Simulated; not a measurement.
Input:

Input:
```yaml
crystal:
  periodic: [false, false, false]
  atoms:
    - {symbol: H, position_ang: [0.01116471, -0.02286316, 2.10006054]}
    - {symbol: N, position_ang: [0.00552309, 0.00699052, 1.09243157]}
    - {symbol: C, position_ang: [-0.01584127, 1.14164578, 0.26594390]}
    - {symbol: C, position_ang: [0.01804917, -1.10159074, 0.27979305]}
    - {symbol: C, position_ang: [-0.01776430, 0.81027342, -1.07692710]}
    - {symbol: C, position_ang: [0.00437150, -0.63979611, -1.02364815]}
    - {symbol: H, position_ang: [-0.02792192, 2.11063355, 0.75657241]}
    - {symbol: H, position_ang: [0.03526148, -2.09640134, 0.70960952]}
    - {symbol: H, position_ang: [0.00994351, -1.30349671, -1.88423371]}
basis:
  gaussian:
    orbitals: def2-TZVPD
hamiltonian:
  xc: {name: LC-wPBE}
total_charge: -1
output: {forces: true}
```

Problem. What final total energy does it print?

Solution. -209.43291 Eh (LC-wPBE/def2-TZVPD). The basis has 221 functions.
